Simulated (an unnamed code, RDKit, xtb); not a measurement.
**Isomers of C4H9NS, a sample narrowed down**

A sample of isomers of C4H9NS is drawn. Aim: find which of them has the lowest free energy at 298.15 K, then its properties. The sample is small against all isomers, and the most stable one of this formula need not be in it.

Plan: many cheap relaxations first (GFN2-xTB), then density-functional screening, relaxation at B3LYP-D3(BJ)/def2-SVP, vibrations (at GFN2-xTB) and a final energy. The numbers are computed, not measured.

## 1. Possible bonding patterns

Isomers were taken from a list of plausible structures; this is a sample, not all of them. That gives 4 candidates.

| label | SMILES | spin |
| --- | --- | --- |
| c196 | CCNC(C)=S | singlet |
| c227 | CC/N=C(\C)S | singlet |
| c701 | C=C(S)NCC | singlet |
| c867 | CC/N=C(/C)S | singlet |

Candidates are built by distance geometry, with a force field where one applies, in up to four conformers (letters a to d).

## 2. Search with GFN2-xTB

All 12 starts are relaxed the same way. One of them, c701c (taken from a list of tautomers, embedded by distance geometry and MMFF94), in full:

The input, start.xyz:

```xyz
15
c701c
C      0.253406     1.077986     1.052718
C     -0.127745     0.045669     0.345717
C     -0.376351    -1.671518     2.132762
C      1.033498    -2.221297     2.305048
N     -0.594202    -1.171510     0.846185
S     -0.010143     0.214954    -1.417567
H      0.190693     1.058123     2.120262
H      0.647231     2.002482     0.613449
H      0.340801     1.511900    -1.489029
H     -0.655670    -1.815009     0.066520
H     -1.091297    -2.526024     2.302564
H     -0.537005    -0.960288     2.941023
H      1.239129    -2.967048     1.517990
H      1.176339    -2.662979     3.300663
H      1.792921    -1.430495     2.152509
```

Launch:

```console
$ xtb start.xyz --gfn 2 --opt
```

Log, cut to the lines that bear on the results:

```text
* xtb version 6.7.1
[...]
          :  # basis functions                  39          :
[...]
          :  # electrons                        36          :
[...]
          :  Hamiltonian                  GFN2-xTB          :
[...]
          :  net charge                          0          :
          :  unpaired electrons                  0          :
[...]
   *** convergence criteria satisfied after 11 iterations ***
[...]
   *** GEOMETRY OPTIMIZATION CONVERGED AFTER 11 ITERATIONS ***
[...]
   *** convergence criteria satisfied after 3 iterations ***
[...]
         ::                     SUMMARY                     ::
         :::::::::::::::::::::::::::::::::::::::::::::::::::::
         :: total energy             -19.291465528387 Eh    ::
         :: gradient norm              0.000437361451 Eh/a0 ::
         :: HOMO-LUMO gap              4.034210555694 eV    ::
         ::.................................................::
         :: SCC energy               -19.545547640812 Eh    ::
         :: -> isotropic ES            0.012371067262 Eh    ::
         :: -> anisotropic ES          0.004502584605 Eh    ::
         :: -> anisotropic XC          0.012763572357 Eh    ::
         :: -> dispersion             -0.009961701109 Eh    ::
         :: repulsion energy           0.254082112425 Eh    ::
         :: add. restraining           0.000000000000 Eh    ::
         :: total charge              -0.000000000000 e     ::
         :::::::::::::::::::::::::::::::::::::::::::::::::::::
[...]
        18        2.0000           -0.3509947              -9.5511 (HOMO)
        19                         -0.2027402              -5.5168 (LUMO)
[...]
     #   Z          covCN         q      C6AA      α(0)
     1   6 C        2.884    -0.155    32.011     9.276
     2   6 C        2.869     0.115    25.459     8.271
     3   6 C        3.738     0.010    20.495     6.460
     4   6 C        3.751    -0.113    22.718     6.797
     5   7 N        2.756    -0.191    25.147     7.448
     6  16 S        2.014    -0.273   152.847    20.808
     7   1 H        0.926     0.033     2.548     2.496
     8   1 H        0.926     0.026     2.639     2.540
     9   1 H        0.923     0.171     1.258     1.754
    10   1 H        0.860     0.162     1.321     1.801
    11   1 H        0.924     0.041     2.432     2.439
    12   1 H        0.924     0.049     2.327     2.385
    13   1 H        0.925     0.038     2.471     2.458
    14   1 H        0.925     0.041     2.435     2.440
[...]
     #   Z sym  total        # sym  WBO       # sym  WBO       # sym  WBO
 ---------------------------------------------------------------------------
     1   6 C    3.954 --     2 C    1.761     8 H    0.975     7 H    0.964
                             5 N    0.143
     2   6 C    3.944 --     1 C    1.761     5 N    1.149     6 S    1.006
     3   6 C    3.978 --     4 C    1.006     5 N    1.001    11 H    0.974
                            12 H    0.969
     4   6 C    3.996 --     3 C    1.006    13 H    0.988    15 H    0.986
                            14 H    0.985
     5   7 N    3.313 --     2 C    1.149     3 C    1.001    10 H    0.944
                             1 C    0.143
     6  16 S    2.117 --     2 C    1.006     9 H    0.955
     7   1 H    0.999 --     1 C    0.964
     8   1 H    0.999 --     1 C    0.975
     9   1 H    0.971 --     6 S    0.955
[...]
molecular dipole:
                 x           y           z       tot (Debye)
 q only:        0.082      -0.296       0.452
   full:        0.236      -0.245       0.589       1.728
molecular quadrupole (traceless):
[...]
          | TOTAL ENERGY              -19.291465528387 Eh   |
          | GRADIENT NORM               0.000437361451 Eh/α |
          | HOMO-LUMO GAP               4.034210555694 eV   |
           -------------------------------------------------
[...]
```

Hardware: 2 threads of Intel Xeon at 2.50GHz (Skylake/Cascade Lake), shared host.

## 3. Distinct minima at GFN2-xTB

12 of the 12 relaxations converged. 12 distinct structures remain:

| label | start | SMILES after | spin | energy (kcal/mol) |
| --- | --- | --- | --- | --- |
| c196c | drawn | CCNC(C)=S | singlet | 0.0 |
| c196a | drawn | CCNC(C)=S | singlet | 0.4 |
| c196b | drawn | CCNC(C)=S | singlet | 0.5 |
| c867b | drawn | CC/N=C(/C)S | singlet | 6.1 |
| c867c | drawn | CC/N=C(/C)S | singlet | 7.0 |
| c867a | drawn | CC/N=C(/C)S | singlet | 7.1 |
| c227a | drawn | CC/N=C(\C)S | singlet | 9.3 |
| c227b | drawn | CC/N=C(\C)S | singlet | 9.5 |
| c701c | drawn | C=C(S)NCC | singlet | 19.1 |
| c701d | drawn | C=C(S)NCC | singlet | 20.2 |
| c701a | drawn | C=C(S)NCC | singlet | 20.6 |
| c701b | drawn | C=C(S)NCC | singlet | 21.4 |

## 4. Single points on the low minima

A choice of the minima (the low ones first, few conformers of a pattern, up to a cap) and the lowest that fell apart get a single point at r2SCAN-D4/def2-SVP on the tight-binding geometry, and one at HF/STO-3G for comparison. Some singlets are also tried as triplets at the same geometry (label ending in t). Within 40 kcal/mol but not screened, among others: c196b, c867a, c701a, c701b. The first, c196c:

The input, input.yaml:

```yaml
crystal:
  periodic: [false, false, false]
  atoms:
    - {symbol: C, position_ang: [0.370172, -1.181559, 3.206199]}
    - {symbol: C, position_ang: [0.651456, -0.342215, 1.964079]}
    - {symbol: C, position_ang: [0.500356, -1.445878, -0.241783]}
    - {symbol: C, position_ang: [1.205576, -2.379034, -1.177788]}
    - {symbol: N, position_ang: [1.162484, -1.152568, 0.886081]}
    - {symbol: S, position_ang: [-0.981827, -0.835594, -0.597029]}
    - {symbol: H, position_ang: [-0.367839, -1.947392, 2.980571]}
    - {symbol: H, position_ang: [1.279400, -1.664623, 3.560009]}
    - {symbol: H, position_ang: [-0.017180, -0.548948, 3.999424]}
    - {symbol: H, position_ang: [1.381269, 0.440728, 2.195389]}
    - {symbol: H, position_ang: [-0.268685, 0.124198, 1.605733]}
    - {symbol: H, position_ang: [2.052357, -1.604077, 1.045864]}
    - {symbol: H, position_ang: [0.670923, -2.425327, -2.122327]}
    - {symbol: H, position_ang: [1.239803, -3.381331, -0.747834]}
    - {symbol: H, position_ang: [2.228553, -2.047801, -1.359341]}
basis:
  gaussian:
    orbitals: def2-SVP
hamiltonian:
  xc: r2scan
  dispersion: d4
scf:
  lower_state_search: "off"
output:
  orbitals: {seedname: orbitals}
```

Launch:

```console
$ dft run input.yaml --threads 2 --pin off --max-ram 5220MiB --events-out events.jsonl --progress --plain --runs-dir runs
```

Log, cut to the lines that bear on the results:

```text
Warning: RAYON_NUM_THREADS=2 ignored (pool sized by the plan → 2); use --threads N
Functional definition: r2SCAN
  name "r2SCAN"
[...]
1531 factors; their error is unknown
[...]
mean field -16608.66171091 eV, -610.3570601207 hartree, gradient 8.9e-6 eV, S^2 0.000000; 0 other end points of the search recorded, 0 dependent functions left out
reference -16608.66172157 eV, -610.3570605124 hartree; 28, 28 occupied and 105, 105 virtual orbitals, 1531 factors
Total energy: -16608.75049679 eV, -610.3603229415 hartree
Checks for a lower state left out: stability, starts, cluster_reference, orbital_swaps, neighbouring_geometries, increment
```

Wall time 5.1 s (2 threads of Intel Xeon at 2.50GHz (Skylake/Cascade Lake), shared host); peak memory 0.18 GiB.

Relative energies in kcal/mol, each column from its lowest structure that stays in one piece:

| label | SMILES | spin | GFN2-xTB | HF/STO-3G | r2SCAN-D4/def2-SVP |
| --- | --- | --- | --- | --- | --- |
| c196c | CCNC(C)=S | singlet | 0.0 | 5.1 | 0.0 |
| c196a | CCNC(C)=S | singlet | 0.4 | 7.2 | 1.8 |
| c867b | CC/N=C(/C)S | singlet | 6.1 | 1.9 | 13.0 |
| c867c | CC/N=C(/C)S | singlet | 7.0 | 4.2 | 13.7 |
| c227a | CC/N=C(\C)S | singlet | 9.3 | 0.0 | 15.7 |
| c227b | CC/N=C(\C)S | singlet | 9.5 | 0.4 | 16.1 |
| c701d | C=C(S)NCC | singlet | 20.2 | 16.8 | 22.3 |
| c701c | C=C(S)NCC | singlet | 19.1 | 16.3 | 23.9 |
| c196ct | CCNC(C)=S | triplet | – | – | 76.3 |
| c867bt | CC/N=C(/C)S | triplet | – | – | 119.0 |

## 5. Refinement at B3LYP-D3(BJ)/def2-SVP

4 candidates are relaxed at B3LYP-D3(BJ)/def2-SVP (chosen among the lowest in one piece, one conformer a pattern). The first, c196c:

input.yaml, as its differences from that of step 4:

```diff
@@ -7,3 +7,3 @@
     - {symbol: C, position_ang: [1.205576, -2.379034, -1.177788]}
-    - {symbol: N, position_ang: [1.162484, -1.152568, 0.886081]}
+    - {symbol: "N", position_ang: [1.162484, -1.152568, 0.886081]}
     - {symbol: S, position_ang: [-0.981827, -0.835594, -0.597029]}
@@ -22,7 +22,7 @@
 hamiltonian:
-  xc: r2scan
-  dispersion: d4
+  xc: {name: B3LYP}
+  dispersion: d3bj
 scf:
-  lower_state_search: "off"
-output:
-  orbitals: {seedname: orbitals}
+  lower_state_search: off
+relax:
+  f_tol: 0.006
```

Launch:

```console
$ dft run input.yaml --threads 2 --pin off --max-ram 5220MiB --events-out events.jsonl --progress --plain --runs-dir runs
```

Log, cut to the lines that bear on the results:

```text
Warning: RAYON_NUM_THREADS=2 ignored (pool sized by the plan → 2); use --threads N
[...]
Functional definition: B3LYP
  name "B3LYP"
[...]
1500 factors; integrals over basis functions are off by at most 2.7e-4 eV
[...]
mean field -16613.40548766 eV, -610.5313907006 hartree, gradient 5.2e-6 eV, S^2 0.000000; 0 other end points of the search recorded, 0 dependent functions left out
[...]
reference -16613.40574193 eV, -610.5314000452 hartree; 28, 28 occupied and 105, 105 virtual orbitals, 1500 factors
relax step   1: F+E_penalty+E_count = -16614.01059354 eV  Δ(F+E_penalty+E_count) = +0.000e0 eV  max|allowed force component| = 8.495e-1 eV/Å  Δτ_max = 0.0000 Å  (16 SCF iters, accepted)
[...]
relax step   6: F+E_penalty+E_count = -16614.08103638 eV  Δ(F+E_penalty+E_count) = -4.490e-3 eV  max|allowed force component| = 4.007e-1 eV/Å  Δτ_max = 0.0649 Å  (20 SCF iters, accepted)
[...]
Atom 6 at    -0.535650    -1.815483     2.813541 Å, force     0.000035     0.000162     0.000123 eV/Å
Atom 7 at     1.112205    -1.796080     3.512262 Å, force    -0.000246     0.000091     0.000107 eV/Å
Atom 8 at    -0.069672    -0.541133     3.971926 Å, force    -0.000070     0.000212    -0.000155 eV/Å
Atom 9 at     1.551052     0.397510     2.290710 Å, force    -0.000117    -0.000253    -0.000116 eV/Å
Atom 10 at    -0.099079     0.319994     1.613886 Å, force    -0.000073     0.000169     0.000508 eV/Å
Atom 11 at     2.232093    -1.252246     0.808798 Å, force    -0.000574     0.000416     0.000796 eV/Å
Atom 12 at     0.816485    -2.165943    -2.160491 Å, force     0.000246    -0.000099     0.000454 eV/Å
Atom 13 at     1.039836    -3.463424    -0.978475 Å, force     0.000175     0.000297     0.000103 eV/Å
Atom 14 at     2.298443    -2.202265    -1.148192 Å, force     0.000023    -0.000294    -0.000111 eV/Å
Dipole moment:     0.854832    -0.003361     0.252196 e Å
Checks for a lower state left out: stability, starts, cluster_reference, orbital_swaps, neighbouring_geometries, increment
```

Run time: 2.9 min. Hardware: 2 threads of Intel Xeon at 2.50GHz (Skylake/Cascade Lake), shared host; peak memory 0.34 GiB.

Energy change by step (eV): 0.0000, -0.0507, -0.0547, -0.0604, -0.0660, -0.0704, -0.0787, -0.0817, -0.0847, -0.0845, -0.0864, -0.0870, -0.0872, -0.0873, -0.0875, -0.0876, -0.0876, -0.0877, -0.0877, -0.0877, -0.0877, -0.0877, -0.0877.

After the run. Bond lengths: C1–C2 1.528 Å, C3–C4 1.512 Å, C2–N5 1.455 Å, C3–N5 1.348 Å, C3–S6 1.663 Å, C1–H7 1.100 Å, C1–H8 1.102 Å, C1–H9 1.101 Å, C2–H10 1.102 Å, C2–H11 1.101 Å, N5–H12 1.014 Å, C4–H13 1.098 Å, C4–H14 1.102 Å, C4–H15 1.103 Å. Some angles: C1–C2–N5 113.1°, C4–C3–N5 114.7°, C4–C3–S6 121.5°, N5–C3–S6 123.9°, C2–N5–C3 124.9°, C1–C2–H10 111.0°, C1–C2–H11 109.8°, N5–C2–H10 107.5°, N5–C2–H11 107.0°, C2–C1–H7 109.9°.

## 6. After refinement

| label | spin | r2SCAN-D4/def2-SVP (kcal/mol) | B3LYP-D3(BJ)/def2-SVP, relaxed (kcal/mol) | time |
| --- | --- | --- | --- | --- |
| c196c | singlet | 0.0 | 0.0 | 2.9 min |
| c867b | singlet | 13.0 | 12.8 | 2.8 min |
| c227a | singlet | 15.7 | 14.8 | 47 s |
| c701d | singlet | 22.3 | 21.0 | 84 s |

c196c: Bond lengths: C1–C2 1.528 Å, C3–C4 1.512 Å, C2–N5 1.455 Å, C3–N5 1.348 Å, C3–S6 1.663 Å, C1–H7 1.100 Å, C1–H8 1.102 Å, C1–H9 1.101 Å, C2–H10 1.102 Å, C2–H11 1.101 Å, N5–H12 1.014 Å, C4–H13 1.098 Å, C4–H14 1.102 Å, C4–H15 1.103 Å. Some angles: C1–C2–N5 113.1°, C4–C3–N5 114.7°, C4–C3–S6 121.5°, N5–C3–S6 123.9°, C2–N5–C3 124.9°, C1–C2–H10 111.0°, C1–C2–H11 109.8°, N5–C2–H10 107.5°, N5–C2–H11 107.0°, C2–C1–H7 109.9°.

c867b: Bond lengths: C1–C2 1.530 Å, C3–C4 1.506 Å, C2–N5 1.447 Å, C3–N5 1.264 Å, C3–S6 1.823 Å, C1–H7 1.101 Å, C1–H8 1.101 Å, C1–H9 1.101 Å, C2–H10 1.103 Å, C2–H11 1.109 Å, C4–H12 1.102 Å, C4–H13 1.098 Å, C4–H14 1.102 Å, S6–H15 1.350 Å. Some angles: C1–C2–N5 110.9°, C4–C3–N5 121.3°, C4–C3–S6 115.7°, N5–C3–S6 123.0°, C2–N5–C3 121.7°, C1–C2–H10 109.3°, C1–C2–H11 109.7°, N5–C2–H10 107.8°, N5–C2–H11 112.1°, C2–C1–H7 110.7°.

c227a: Bond lengths: C1–C2 1.523 Å, C3–C4 1.512 Å, C2–N5 1.453 Å, C3–N5 1.268 Å, C3–S6 1.785 Å, C1–H7 1.102 Å, C1–H8 1.101 Å, C1–H9 1.101 Å, C2–H10 1.108 Å, C2–H11 1.108 Å, C4–H12 1.102 Å, C4–H13 1.098 Å, C4–H14 1.102 Å, S6–H15 1.353 Å. Some angles: C1–C2–N5 110.7°, C4–C3–N5 126.5°, C4–C3–S6 113.3°, N5–C3–S6 120.2°, C2–N5–C3 119.8°, C1–C2–H10 109.7°, C1–C2–H11 109.7°, N5–C2–H10 110.5°, N5–C2–H11 110.5°, C2–C1–H7 111.2°.

c701d: Bond lengths: C1–C2 1.349 Å, C3–C4 1.531 Å, C2–N5 1.384 Å, C3–N5 1.452 Å, C2–S6 1.792 Å, C1–H7 1.089 Å, C1–H8 1.091 Å, S6–H9 1.356 Å, N5–H10 1.015 Å, C3–H11 1.102 Å, C3–H12 1.103 Å, C4–H13 1.102 Å, C4–H14 1.100 Å, C4–H15 1.102 Å. Some angles: C1–C2–N5 127.2°, C1–C2–S6 118.9°, N5–C2–S6 113.9°, C4–C3–N5 114.8°, C2–N5–C3 121.9°, C2–C1–H7 120.1°, C2–C1–H8 121.9°, C3–C4–H13 110.8°, C3–C4–H14 111.3°, C3–C4–H15 110.8°.

## 7. Harmonic analysis of the finalists

The lowest few go on as finalists. In this search the thermal terms come from GFN2-xTB at its own nearest minimum. The first, c196c:

The input, start.xyz:

```xyz
15
c196c
C      0.289527    -1.165238     3.138530
C      0.745624    -0.285416     1.976087
C      0.463580    -1.580035    -0.126810
C      1.211797    -2.390714    -1.161395
N      1.238516    -1.050716     0.840691
S     -1.187937    -1.400231    -0.193822
H     -0.535650    -1.815483     2.813541
H      1.112205    -1.796080     3.512262
H     -0.069672    -0.541133     3.971926
H      1.551052     0.397510     2.290710
H     -0.099079     0.319994     1.613886
H      2.232093    -1.252246     0.808798
H      0.816485    -2.165943    -2.160491
H      1.039836    -3.463424    -0.978475
H      2.298443    -2.202265    -1.148192
```

Launch:

```console
$ xtb start.xyz --gfn 2 --ohess tight
```

Log, cut to the lines that bear on the results:

```text
* xtb version 6.7.1
[...]
          :  # basis functions                  39          :
[...]
          :  # electrons                        36          :
[...]
          :  Hamiltonian                  GFN2-xTB          :
[...]
          :  net charge                          0          :
          :  unpaired electrons                  0          :
[...]
   *** convergence criteria satisfied after 12 iterations ***
[...]
   *** GEOMETRY OPTIMIZATION CONVERGED AFTER 33 ITERATIONS ***
[...]
   *** convergence criteria satisfied after 3 iterations ***
[...]
         ::                     SUMMARY                     ::
         :::::::::::::::::::::::::::::::::::::::::::::::::::::
         :: total energy             -19.321936510790 Eh    ::
         :: gradient norm              0.000539500327 Eh/a0 ::
         :: HOMO-LUMO gap              2.316846597285 eV    ::
         ::.................................................::
         :: SCC energy               -19.568605895953 Eh    ::
         :: -> isotropic ES            0.018421253255 Eh    ::
         :: -> anisotropic ES          0.002524918252 Eh    ::
         :: -> anisotropic XC          0.011847526287 Eh    ::
         :: -> dispersion             -0.009430000649 Eh    ::
         :: repulsion energy           0.246669385163 Eh    ::
         :: add. restraining           0.000000000000 Eh    ::
         :: total charge              -0.000000000000 e     ::
         :::::::::::::::::::::::::::::::::::::::::::::::::::::
[...]
        18        2.0000           -0.3366882              -9.1618 (HOMO)
        19                         -0.2515456              -6.8449 (LUMO)
[...]
molecular dipole:
                 x           y           z       tot (Debye)
 q only:        1.461      -0.387       0.934
   full:        1.862      -0.577       0.989       5.557
molecular quadrupole (traceless):
[...]
          | TOTAL ENERGY              -19.321936510790 Eh   |
          | TOTAL ENTHALPY            -19.187699852252 Eh   |
          | TOTAL FREE ENERGY         -19.229629628012 Eh   |
          | GRADIENT NORM               0.000539498149 Eh/α |
[...]
```

Hardware: 2 threads of Intel Xeon at 2.50GHz (Skylake/Cascade Lake), shared host.

## 8. Thermal terms of the finalists

As xtb prints them, at 298.15 K, with its own treatment of low modes:

| label | SMILES | spin | lowest mode (cm⁻¹) | zero-point (kcal/mol) | G − E (kcal/mol) |
| --- | --- | --- | --- | --- | --- |
| c196c | CCNC(C)=S | singlet | 23 | 78.6 | 57.9 |
| c867b | CC/N=C(/C)S | singlet | 26 | 76.3 | 55.8 |
| c227a | CC/N=C(\C)S | singlet | 34 | 76.0 | 55.4 |
| c701d | C=C(S)NCC | singlet | 65 | 76.3 | 56.0 |

## 9. Energies at the top level

Single points at CCSD(T)/def2-SVP + MP2/def2-TZVPP - MP2/def2-SVP on the refined geometries decide the order.

c196c, CCSD(T)/def2-SVP:

The input, input.yaml:

```yaml
crystal:
  periodic: [false, false, false]
  atoms:
    - {symbol: C, position_ang: [0.289527, -1.165238, 3.138530]}
    - {symbol: C, position_ang: [0.745624, -0.285416, 1.976087]}
    - {symbol: C, position_ang: [0.463580, -1.580035, -0.126810]}
    - {symbol: C, position_ang: [1.211797, -2.390714, -1.161395]}
    - {symbol: "N", position_ang: [1.238516, -1.050716, 0.840691]}
    - {symbol: S, position_ang: [-1.187937, -1.400231, -0.193822]}
    - {symbol: H, position_ang: [-0.535650, -1.815483, 2.813541]}
    - {symbol: H, position_ang: [1.112205, -1.796080, 3.512262]}
    - {symbol: H, position_ang: [-0.069672, -0.541133, 3.971926]}
    - {symbol: H, position_ang: [1.551052, 0.397510, 2.290710]}
    - {symbol: H, position_ang: [-0.099079, 0.319994, 1.613886]}
    - {symbol: H, position_ang: [2.232093, -1.252246, 0.808798]}
    - {symbol: H, position_ang: [0.816485, -2.165943, -2.160491]}
    - {symbol: H, position_ang: [1.039836, -3.463424, -0.978475]}
    - {symbol: H, position_ang: [2.298443, -2.202265, -1.148192]}
basis:
  gaussian: {orbitals: def2-SVP}
correlation: {method: ccsd_t, frozen_orbitals: {H: 0, "N": 1, S: 5, C: 1}}
```

Launch:

```console
$ dft run input.yaml --threads 2 --pin off --max-ram 5220MiB --events-out events.jsonl --progress --plain --runs-dir runs
```

Log, cut to the lines that bear on the results:

```text
Warning: RAYON_NUM_THREADS=2 ignored (pool sized by the plan → 2); use --threads N
Functional definition: HF
  name "HF"
[...]
1358 factors; integrals over basis functions are off by at most 1.3e-3 eV
[...]
mean field -16555.81498809 eV, -608.4149788779 hartree, gradient 2.3e-6 eV, S^2 0.000000; 0 other end points of the search recorded, 0 dependent functions left out
10 core orbitals not correlated: weight in the atoms' cores, before any rotation towards them, 1.000 or more for the frozen orbitals, at most 0.000 for the correlated occupied ones
reference -16555.81498809 eV, -608.4149788779 hartree; 18, 18 occupied and 105, 105 virtual orbitals, 1358 factors
second order -23.41684496 eV of doubles, -0.00000000 eV of singles
cycle   1  -24.36533321 eV  change   -9.5e-1 eV  update   1.2e-1
[...]
cycle  10  -25.18728489 eV  change    2.5e-5 eV  update   2.9e-5
perturbative correction -0.87696334 eV, -0.0322278082 hartree
Total energy: -16581.87923632 eV, -609.3728223334 hartree
```

Wall time 49 s (2 threads of Intel Xeon at 2.50GHz (Skylake/Cascade Lake), shared host); peak memory 0.96 GiB.

(Continued in part 2 of 2.)
